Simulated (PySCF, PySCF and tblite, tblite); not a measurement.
# C₄H₈O: conformers and averaged spectra, part 2 of 4

PySCF and tblite. Atoms count from 0. The steps go on from the part before.

### Step 9. Averages: properties at PBE0/pcSseg-1

What the job is given:

```
{"job": {"study": "conf", "smiles": "CCC(C)=O", "search": {"seed": 3821, "n_embed": 90, "ff_keep": 14, "window": 4.0, "nmax": 5, "temps": [250, 273.15, 298.15, 323.15, 373.15], "t_ref": 298.15, "order": 0.001, "geom": true}, "level": {"nmr": {"xc": "PBE0", "basis": "pcSseg-1"}, "sp": {"xc": "PBE0", "basis": "def2-TZVP"}}, "kind": "conf"}, "charge": 0, "multiplicity": 1}
C     -1.907695     0.139375    -0.088750
C     -0.540172    -0.208713     0.462201
C      0.556869    -0.181702    -0.583127
C      1.951448    -0.507983    -0.104946
O      0.326158     0.087166    -1.737672
H     -2.197987    -0.559584    -0.886141
H     -2.673575     0.105870     0.699494
H     -1.907551     1.145887    -0.531013
H     -0.532734    -1.211661     0.926501
H     -0.243243     0.477056     1.276374
H      1.977910    -1.509744     0.352060
H      2.651295    -0.466966    -0.948666
H      2.266467     0.205875     0.672720
```

The program printed:

```text
conformer  sym    E(xTB)   E(DFT)   G(298.15 K)  weight  dipole/D
    1     Cs      0.000    0.000    0.000   0.8986    2.852
    2     C1      0.206    1.319    1.292   0.1014    2.949

mean shielding (ppm) by class
class atoms           250 K   273.15 K   298.15 K   323.15 K   373.15 K
  0 C  0            175.341    175.251    175.151    175.048    174.846
  1 C  1              146.8    146.771    146.738    146.705    146.639
  2 C  2            -25.653      -25.7    -25.752    -25.806    -25.911
  3 C  3            153.725    153.749    153.776    153.804    153.858
  4 O  4           -347.941   -348.119   -348.319   -348.523   -348.924
  5 H  5,6,7         30.284     30.281     30.277     30.273     30.266
  6 H  8,9           29.093     29.096     29.099     29.101     29.107
  7 H  10,11,12      29.196     29.196     29.196     29.196     29.196
```

The search (ETKDG and KDG, MMFF94s, GFN2-xTB) embedded 90 structures, kept 2 distinct ones after the force field and 2 after xTB; 2 were carried on (window 4.0 kcal/mol at the search's own energies). Energies: PBE0/def2-TZVP with D3(BJ).

The conformers at 298 K:

```
no.  group  mirror pair  ΔE xTB  ΔE DFT    ΔG  weight (%)  μ (D)  C0–C1–C2–O4 (°)     A, B, C (GHz)
  1     Cs           no    0.00    0.00  0.00        89.9   2.85                0  9.61, 3.62, 2.77
  2     C1          yes    0.21    1.32  1.29        10.1   2.95              -91  7.63, 3.81, 3.03
```

Energies in kcal/mol. ΔG holds xTB vibrations and rotation, symmetry numbers and mirror pairs.

Weights (%) by temperature:

```
no.  250 K  273 K  298 K  323 K  373 K
  1   93.7   91.9   89.9   87.8   83.7
  2    6.3    8.1   10.1   12.2   16.3
```

How the weights hang on the way they are made:

```
                      scheme    1   2  mean μ (D)
             DFT free energy   90  10        2.86
DFT energy, symmetry counted   82  18        2.87
            DFT energy alone   90  10        2.86
xTB energy, symmetry counted   41  59        2.91
             xTB free energy   58  42        2.89
       lowest conformer only  100   0        2.85
               equal weights   50  50        2.90
```

Shifts against references run at the same level (17O H2O 334.6, 13C TMS 184.4, 1H TMS 31.27 ppm of shielding), by class of atoms, at 298 K:

```
        atoms                                  environment  no. 1  no. 2  average
           C2                       ketone carbonyl carbon  209.9  212.5    210.2
           C1                      sp3 CH2 α to a carbonyl   37.5   39.1     37.7
           C3                methyl carbon α to a carbonyl   30.8   29.5     30.6
           C0                                methyl carbon    8.8   13.7      9.3
       H8, H9       hydrogen on an sp3 CH2 α to a carbonyl   2.18   2.04     2.17
H10, H11, H12  hydrogen on a methyl carbon α to a carbonyl   2.07   2.07     2.07
   H5, H6, H7                  hydrogen on a methyl carbon   0.97   1.15     0.99
           O4                                ketone oxygen  681.9  691.7    682.9
```

Effective distances for nuclear Overhauser effects, ⟨r⁻⁶⟩^(−1/6) over all pairs of two classes (Å): H5···H8 2.65; H8···H10 2.95; H5···H10 4.42.

### Step 10. Shieldings, conformer 1: PBE0/pcSseg-1 in cyclohexane

What the job is given:

```
{"job": {"xc": "PBE0", "basis": "pcSseg-1", "solvent": "cyclohexane", "kind": "nmr", "pop": false}, "charge": 0, "multiplicity": 1}
C     -1.907695     0.139375    -0.088750
C     -0.540172    -0.208713     0.462201
C      0.556869    -0.181702    -0.583127
C      1.951448    -0.507983    -0.104946
O      0.326158     0.087166    -1.737672
H     -2.197987    -0.559584    -0.886141
H     -2.673575     0.105870     0.699494
H     -1.907551     1.145887    -0.531013
H     -0.532734    -1.211661     0.926501
H     -0.243243     0.477056     1.276374
H      1.977910    -1.509744     0.352060
H      2.651295    -0.466966    -0.948666
H      2.266467     0.205875     0.672720
```

The program printed:

```text
coarse grid: 10392 points
cycle   1  E = -232.0067225871  dE =  4.586e-01  |g| = 7.797e-01  |ddm| = 2.994e+00
cycle   2  E = -231.7008529572  dE =  3.059e-01  |g| = 1.489e+00  |ddm| = 2.209e+00
cycle   3  E = -232.1248782365  dE = -4.240e-01  |g| = 1.534e-01  |ddm| = 1.689e+00
cycle   4  E = -232.1302193386  dE = -5.341e-03  |g| = 4.426e-02  |ddm| = 1.396e-01
cycle   5  E = -232.1306657707  dE = -4.464e-04  |g| = 6.975e-03  |ddm| = 3.626e-02
cycle   6  E = -232.1306750406  dE = -9.270e-06  |g| = 2.727e-03  |ddm| = 6.152e-03
final grid: 99016 points
cycle   7  E = -232.1714433794  dE = -9.361e-06  |g| = 1.341e-02  |ddm| = 2.172e-02
cycle   8  E = -232.1713652352  dE =  7.814e-05  |g| = 2.449e-02  |ddm| = 2.866e-02
cycle   9  E = -232.1714784604  dE = -1.132e-04  |g| = 2.351e-03  |ddm| = 1.935e-02
cycle  10  E = -232.1714796591  dE = -1.199e-06  |g| = 1.078e-04  |ddm| = 1.601e-03
cycle  11  E = -232.1714796610  dE = -1.868e-09  |g| = 6.474e-05  |ddm| = 1.765e-04
cycle  12  E = -232.1714796620  dE = -1.003e-09  |g| = 1.194e-05  |ddm| = 6.006e-05
cycle  13  E = -232.1714796620  dE = -3.371e-11  |g| = 1.987e-06  |ddm| = 1.107e-05
converged SCF energy = -232.1714796620

GIAO shielding tensors (ppm)
atom      isotropic    diamagn.    paramagn.     s11        s22        s33       span
  0 C      175.925     245.559     -69.634    172.404    173.554    181.818      9.414
  1 C      146.817     253.895    -107.078    123.337    138.289    178.824     55.488
  2 C      -28.793     249.733    -278.525   -112.562    -75.156    101.339    213.901
  3 C      153.345     251.642     -98.297    133.393    134.320    192.323     58.930
  4 O     -324.452     402.233    -726.685   -913.655   -413.731    354.030   1267.685
  5 H       30.207      29.336       0.870     26.359     27.874     36.387     10.028
  6 H       30.492      28.222       2.271     25.974     28.309     37.194     11.220
  7 H       30.231      29.639       0.592     26.396     27.876     36.422     10.026
  8 H       28.968      31.730      -2.762     24.776     29.256     32.872      8.095
  9 H       28.954      32.168      -3.213     24.762     29.248     32.853      8.091
 10 H       28.990      29.249      -0.259     25.884     28.725     32.361      6.477
 11 H       29.355      28.678       0.677     25.984     27.689     34.392      8.408
 12 H       28.999      29.585      -0.587     25.911     28.673     32.411      6.500
```

Run time: 9.7 s. Hardware: 1 thread of Arm Neoverse V1, shared host; peak memory 0.66 GiB.

In short: HOMO -7.24 eV, LUMO -0.26 eV; dipole 3.24 D.

### Step 11. Single-point energy, conformer 1: PBE0/def2-TZVP in cyclohexane

Changed since step 10:

```diff
@@ -1,2 +1,2 @@
-{"job": {"xc": "PBE0", "basis": "pcSseg-1", "solvent": "cyclohexane", "kind": "nmr", "pop": false}, "charge": 0, "multiplicity": 1}
+{"job": {"xc": "PBE0", "basis": "def2-TZVP", "solvent": "cyclohexane", "kind": "sp"}, "charge": 0, "multiplicity": 1}
 C     -1.907695     0.139375    -0.088750
```

The program printed:

```text
coarse grid: 10392 points
cycle   1  E = -232.1652545387  dE =  4.509e-01  |g| = 7.976e-01  |ddm| = 2.499e+00
cycle   2  E = -231.8359350726  dE =  3.293e-01  |g| = 1.542e+00  |ddm| = 4.845e+00
cycle   3  E = -232.2871835611  dE = -4.512e-01  |g| = 1.638e-01  |ddm| = 4.136e+00
cycle   4  E = -232.2930788003  dE = -5.895e-03  |g| = 4.953e-02  |ddm| = 1.395e-01
cycle   5  E = -232.2936305700  dE = -5.518e-04  |g| = 7.201e-03  |ddm| = 3.746e-02
cycle   6  E = -232.2936402234  dE = -9.653e-06  |g| = 2.907e-03  |ddm| = 6.299e-03
final grid: 99016 points
cycle   7  E = -232.2846789029  dE = -4.061e-05  |g| = 1.332e-02  |ddm| = 5.543e-02
cycle   8  E = -232.2846039781  dE =  7.492e-05  |g| = 2.412e-02  |ddm| = 3.066e-02
cycle   9  E = -232.2847127886  dE = -1.088e-04  |g| = 2.559e-03  |ddm| = 2.291e-02
cycle  10  E = -232.2847141444  dE = -1.356e-06  |g| = 1.818e-04  |ddm| = 2.346e-03
cycle  11  E = -232.2847141513  dE = -6.939e-09  |g| = 7.703e-05  |ddm| = 2.310e-04
cycle  12  E = -232.2847141527  dE = -1.362e-09  |g| = 1.867e-05  |ddm| = 7.885e-05
cycle  13  E = -232.2847141527  dE = -8.220e-11  |g| = 2.478e-06  |ddm| = 1.603e-05
converged SCF energy = -232.2847141527
```

It took 10 s on 1 thread of Arm Neoverse V1, shared host; peak memory 0.81 GiB.

This run: HOMO -7.22 eV, LUMO -0.28 eV; dipole 3.24 D.

### Step 12. Shieldings, conformer 2: PBE0/pcSseg-1 in cyclohexane

What the job is given:

```
{"job": {"xc": "PBE0", "basis": "pcSseg-1", "solvent": "cyclohexane", "kind": "nmr", "pop": false}, "charge": 0, "multiplicity": 1}
C      1.647540    -0.108262    -0.196288
C      0.518365     0.285502     0.754265
C     -0.730003     0.669772    -0.016804
C     -1.680866    -0.448439    -0.367827
O     -0.936672     1.812481    -0.347852
H      1.883709     0.720253    -0.880506
H      2.561264    -0.358532     0.362591
H      1.381531    -0.985556    -0.807216
H      0.817329     1.160808     1.349882
H      0.297995    -0.546061     1.443418
H     -2.425242    -0.096410    -1.092914
H     -1.142410    -1.322526    -0.765947
H     -2.196928    -0.782542     0.547469
```

The program printed:

```text
coarse grid: 10392 points
cycle   1  E = -232.0075614618  dE =  4.467e-01  |g| = 7.735e-01  |ddm| = 2.970e+00
cycle   2  E = -231.7128943835  dE =  2.947e-01  |g| = 1.471e+00  |ddm| = 2.018e+00
cycle   3  E = -232.1224231193  dE = -4.095e-01  |g| = 1.554e-01  |ddm| = 1.521e+00
cycle   4  E = -232.1279319366  dE = -5.509e-03  |g| = 4.530e-02  |ddm| = 1.407e-01
cycle   5  E = -232.1283972712  dE = -4.653e-04  |g| = 7.790e-03  |ddm| = 3.645e-02
cycle   6  E = -232.1284093918  dE = -1.212e-05  |g| = 2.894e-03  |ddm| = 6.948e-03
cycle   7  E = -232.1284111546  dE = -1.763e-06  |g| = 6.363e-04  |ddm| = 3.031e-03
final grid: 99016 points
cycle   8  E = -232.1687392816  dE = -1.017e-05  |g| = 1.190e-02  |ddm| = 1.905e-02
cycle   9  E = -232.1686727628  dE =  6.652e-05  |g| = 2.223e-02  |ddm| = 2.286e-02
cycle  10  E = -232.1687672749  dE = -9.451e-05  |g| = 1.927e-03  |ddm| = 1.601e-02
cycle  11  E = -232.1687680601  dE = -7.852e-07  |g| = 1.264e-04  |ddm| = 1.361e-03
cycle  12  E = -232.1687680631  dE = -3.015e-09  |g| = 5.923e-05  |ddm| = 1.725e-04
cycle  13  E = -232.1687680639  dE = -8.287e-10  |g| = 1.163e-05  |ddm| = 5.762e-05
converged SCF energy = -232.1687680639

GIAO shielding tensors (ppm)
atom      isotropic    diamagn.    paramagn.     s11        s22        s33       span
  0 C      170.945     247.096     -76.151    162.758    165.518    184.558     21.800
  1 C      144.975     251.522    -106.547    128.463    132.009    174.453     45.990
  2 C      -31.677     249.268    -280.946   -114.456    -81.509    100.934    215.390
  3 C      154.536     252.429     -97.894    131.465    142.921    189.220     57.755
  4 O     -333.276     400.796    -734.072   -904.419   -414.284    318.876   1223.296
  5 H       30.157      29.532       0.626     26.042     28.363     36.067     10.025
  6 H       29.982      28.423       1.559     26.263     27.041     36.642     10.379
  7 H       30.107      30.154      -0.046     25.944     29.201     35.177      9.232
  8 H       29.383      30.873      -1.489     26.450     27.753     33.947      7.497
  9 H       28.937      31.747      -2.810     26.276     28.335     32.200      5.923
 10 H       29.541      29.036       0.505     26.395     27.601     34.626      8.231
 11 H       28.672      30.649      -1.977     25.384     29.627     31.003      5.619
 12 H       29.129      28.949       0.180     26.133     28.114     33.139      7.006
```

It took 9.6 s on 1 thread of Arm Neoverse V1, shared host; peak memory 0.66 GiB.

In short: HOMO -7.17 eV, LUMO -0.34 eV; dipole 3.30 D.

### Step 13. Single-point energy, conformer 2: PBE0/def2-TZVP in cyclohexane

Changed since step 12:

```diff
@@ -1,2 +1,2 @@
-{"job": {"xc": "PBE0", "basis": "pcSseg-1", "solvent": "cyclohexane", "kind": "nmr", "pop": false}, "charge": 0, "multiplicity": 1}
+{"job": {"xc": "PBE0", "basis": "def2-TZVP", "solvent": "cyclohexane", "kind": "sp"}, "charge": 0, "multiplicity": 1}
 C      1.647540    -0.108262    -0.196288
```

The program printed:

```text
coarse grid: 10392 points
cycle   1  E = -232.1675445171  dE =  4.377e-01  |g| = 7.902e-01  |ddm| = 2.493e+00
cycle   2  E = -231.8509621816  dE =  3.166e-01  |g| = 1.522e+00  |ddm| = 4.274e+00
cycle   3  E = -232.2857258617  dE = -4.348e-01  |g| = 1.659e-01  |ddm| = 3.608e+00
cycle   4  E = -232.2918147000  dE = -6.089e-03  |g| = 5.028e-02  |ddm| = 1.456e-01
cycle   5  E = -232.2923851372  dE = -5.704e-04  |g| = 7.885e-03  |ddm| = 3.714e-02
cycle   6  E = -232.2923972385  dE = -1.210e-05  |g| = 3.044e-03  |ddm| = 6.189e-03
cycle   7  E = -232.2923992395  dE = -2.001e-06  |g| = 6.711e-04  |ddm| = 4.995e-03
final grid: 99016 points
cycle   8  E = -232.2825656529  dE = -3.915e-05  |g| = 1.138e-02  |ddm| = 5.158e-02
cycle   9  E = -232.2825067034  dE =  5.895e-05  |g| = 2.103e-02  |ddm| = 2.121e-02
cycle  10  E = -232.2825904161  dE = -8.371e-05  |g| = 2.057e-03  |ddm| = 1.704e-02
cycle  11  E = -232.2825912542  dE = -8.381e-07  |g| = 2.075e-04  |ddm| = 2.223e-03
cycle  12  E = -232.2825912639  dE = -9.719e-09  |g| = 6.660e-05  |ddm| = 1.863e-04
cycle  13  E = -232.2825912649  dE = -1.013e-09  |g| = 1.725e-05  |ddm| = 8.196e-05
cycle  14  E = -232.2825912650  dE = -7.287e-11  |g| = 2.886e-06  |ddm| = 1.621e-05
converged SCF energy = -232.2825912650
```

It took 11 s on 1 thread of Arm Neoverse V1, shared host; peak memory 0.81 GiB.

Key values: HOMO -7.16 eV, LUMO -0.37 eV; dipole 3.32 D.

### Step 14. Averages: properties at PBE0/pcSseg-1 in cyclohexane

What the job is given:

```
{"job": {"study": "conf", "smiles": "CCC(C)=O", "search": {"seed": 3821, "n_embed": 90, "ff_keep": 14, "window": 4.0, "nmax": 5, "temps": [250, 273.15, 298.15, 323.15, 373.15], "t_ref": 298.15, "order": 0.001, "geom": true}, "level": {"nmr": {"xc": "PBE0", "basis": "pcSseg-1", "solvent": "cyclohexane"}, "sp": {"xc": "PBE0", "basis": "def2-TZVP", "solvent": "cyclohexane"}}, "kind": "conf"}, "charge": 0, "multiplicity": 1}
C     -1.907695     0.139375    -0.088750
C     -0.540172    -0.208713     0.462201
C      0.556869    -0.181702    -0.583127
C      1.951448    -0.507983    -0.104946
O      0.326158     0.087166    -1.737672
H     -2.197987    -0.559584    -0.886141
H     -2.673575     0.105870     0.699494
H     -1.907551     1.145887    -0.531013
H     -0.532734    -1.211661     0.926501
H     -0.243243     0.477056     1.276374
H      1.977910    -1.509744     0.352060
H      2.651295    -0.466966    -0.948666
H      2.266467     0.205875     0.672720
```

The program printed:

```text
conformer  sym    E(xTB)   E(DFT)   G(298.15 K)  weight  dipole/D
    1     Cs      0.000    0.000    0.000   0.8831    3.243
    2     C1      0.206    1.224    1.198   0.1169    3.324

mean shielding (ppm) by class
class atoms           250 K   273.15 K   298.15 K   323.15 K   373.15 K
  0 C  0            175.552    175.453    175.343    175.233    175.021
  1 C  1            146.679    146.642    146.601    146.561    146.482
  2 C  2            -29.009    -29.066     -29.13    -29.194    -29.317
  3 C  3            153.434    153.458    153.484    153.511    153.561
  4 O  4           -325.113   -325.289   -325.484   -325.679   -326.054
  5 H  5,6,7         30.293     30.289     30.284     30.278     30.269
  6 H  8,9           28.976      28.98     28.984     28.989     28.997
  7 H  10,11,12      29.115     29.115     29.114     29.114     29.114
```

Against the first level, at 298 K (shifts, ppm; largest changes first):

```
        atoms  PBE0/pcSseg-1  PBE0/pcSseg-1 in cyclohexane  change
           O4          682.9                         663.8   -19.1
           C2          210.2                         213.9    +3.8
           C3           30.6                          31.3    +0.7
           C1           37.7                          38.2    +0.5
           C0            9.3                           9.5    +0.2
       H8, H9           2.17                          2.27   +0.11
H10, H11, H12           2.07                          2.14   +0.07
   H5, H6, H7           0.99                          0.97   -0.02
```

Weights: from PBE0/def2-TZVP energies 1: 90 %, 2: 10 %; from PBE0/def2-TZVP in cyclohexane energies 1: 88 %, 2: 12 % (with a dispersion term where the level has one and the same thermal terms, so they don't follow from the SCF energies alone).

### Step 15. Shieldings, conformer 1: PBE0/pcSseg-1 in chloroform

What the job is given:

```
{"job": {"xc": "PBE0", "basis": "pcSseg-1", "solvent": "chloroform", "kind": "nmr", "pop": false}, "charge": 0, "multiplicity": 1}
C     -1.907695     0.139375    -0.088750
C     -0.540172    -0.208713     0.462201
C      0.556869    -0.181702    -0.583127
C      1.951448    -0.507983    -0.104946
O      0.326158     0.087166    -1.737672
H     -2.197987    -0.559584    -0.886141
H     -2.673575     0.105870     0.699494
H     -1.907551     1.145887    -0.531013
H     -0.532734    -1.211661     0.926501
H     -0.243243     0.477056     1.276374
H      1.977910    -1.509744     0.352060
H      2.651295    -0.466966    -0.948666
H      2.266467     0.205875     0.672720
```

The program printed:

```text
coarse grid: 10392 points
cycle   1  E = -232.0140680400  dE =  4.514e-01  |g| = 7.707e-01  |ddm| = 2.994e+00
cycle   2  E = -231.7456807065  dE =  2.684e-01  |g| = 1.424e+00  |ddm| = 1.989e+00
cycle   3  E = -232.1280614131  dE = -3.824e-01  |g| = 1.465e-01  |ddm| = 1.494e+00
cycle   4  E = -232.1329564574  dE = -4.895e-03  |g| = 4.000e-02  |ddm| = 1.306e-01
cycle   5  E = -232.1333203775  dE = -3.639e-04  |g| = 6.600e-03  |ddm| = 3.270e-02
cycle   6  E = -232.1333289779  dE = -8.600e-06  |g| = 2.486e-03  |ddm| = 5.872e-03
final grid: 99016 points
cycle   7  E = -232.1740932555  dE = -1.130e-05  |g| = 1.294e-02  |ddm| = 2.148e-02
cycle   8  E = -232.1740260911  dE =  6.716e-05  |g| = 2.304e-02  |ddm| = 2.668e-02
cycle   9  E = -232.1741260915  dE = -1.000e-04  |g| = 2.202e-03  |ddm| = 1.767e-02
cycle  10  E = -232.1741271357  dE = -1.044e-06  |g| = 9.589e-05  |ddm| = 1.457e-03
cycle  11  E = -232.1741271371  dE = -1.400e-09  |g| = 6.162e-05  |ddm| = 1.576e-04
cycle  12  E = -232.1741271380  dE = -9.099e-10  |g| = 1.086e-05  |ddm| = 5.648e-05
converged SCF energy = -232.1741271380

GIAO shielding tensors (ppm)
atom      isotropic    diamagn.    paramagn.     s11        s22        s33       span
  0 C      176.130     245.852     -69.722    172.765    173.527    182.098      9.333
  1 C      146.764     253.828    -107.064    122.598    138.579    179.114     56.517
  2 C      -31.537     249.861    -281.398   -112.400    -83.861    101.649    214.049
  3 C      153.073     251.525     -98.452    133.154    133.354    192.712     59.557
  4 O     -305.393     402.921    -708.314   -874.876   -395.818    354.515   1229.391
  5 H       30.268      29.445       0.823     26.427     27.949     36.429     10.002
  6 H       30.432      28.207       2.225     25.896     28.224     37.177     11.282
  7 H       30.290      29.753       0.538     26.461     27.948     36.462     10.002
  8 H       28.854      31.603      -2.750     24.624     29.135     32.802      8.178
  9 H       28.839      32.045      -3.206     24.609     29.127     32.782      8.173
 10 H       28.866      29.087      -0.221     25.729     28.580     32.289      6.561
 11 H       29.402      28.662       0.740     26.023     27.748     34.434      8.411
 12 H       28.875      29.429      -0.554     25.756     28.529     32.341      6.584
```

It took 9.2 s on 1 thread of Arm Neoverse V1, shared host; peak memory 0.66 GiB.

Key values: HOMO -7.28 eV, LUMO -0.26 eV; dipole 3.57 D.

### Step 16. Single-point energy, conformer 1: PBE0/def2-TZVP in chloroform

Changed since step 15:

```diff
@@ -1,2 +1,2 @@
-{"job": {"xc": "PBE0", "basis": "pcSseg-1", "solvent": "chloroform", "kind": "nmr", "pop": false}, "charge": 0, "multiplicity": 1}
+{"job": {"xc": "PBE0", "basis": "def2-TZVP", "solvent": "chloroform", "kind": "sp"}, "charge": 0, "multiplicity": 1}
 C     -1.907695     0.139375    -0.088750
```

The program printed:

```text
coarse grid: 10392 points
cycle   1  E = -232.1725987270  dE =  4.437e-01  |g| = 7.888e-01  |ddm| = 2.499e+00
cycle   2  E = -231.8817049757  dE =  2.909e-01  |g| = 1.477e+00  |ddm| = 4.119e+00
cycle   3  E = -232.2905130216  dE = -4.088e-01  |g| = 1.565e-01  |ddm| = 3.463e+00
cycle   4  E = -232.2959125155  dE = -5.399e-03  |g| = 4.518e-02  |ddm| = 1.280e-01
cycle   5  E = -232.2963706433  dE = -4.581e-04  |g| = 6.685e-03  |ddm| = 3.440e-02
cycle   6  E = -232.2963791183  dE = -8.475e-06  |g| = 2.663e-03  |ddm| = 5.355e-03
final grid: 99016 points
cycle   7  E = -232.2874200613  dE = -4.258e-05  |g| = 1.285e-02  |ddm| = 5.485e-02
cycle   8  E = -232.2873558767  dE =  6.418e-05  |g| = 2.267e-02  |ddm| = 2.849e-02
cycle   9  E = -232.2874516727  dE = -9.580e-05  |g| = 2.410e-03  |ddm| = 2.078e-02
cycle  10  E = -232.2874528611  dE = -1.188e-06  |g| = 1.723e-04  |ddm| = 2.087e-03
cycle  11  E = -232.2874528674  dE = -6.288e-09  |g| = 7.227e-05  |ddm| = 2.277e-04
cycle  12  E = -232.2874528686  dE = -1.195e-09  |g| = 1.764e-05  |ddm| = 7.444e-05
cycle  13  E = -232.2874528687  dE = -7.350e-11  |g| = 2.495e-06  |ddm| = 1.608e-05
converged SCF energy = -232.2874528687
```

Wall time 11 s (1 thread of Arm Neoverse V1, shared host); peak memory 0.81 GiB.

Key values: HOMO -7.26 eV, LUMO -0.28 eV; dipole 3.60 D.

[end of part 2 of 4]
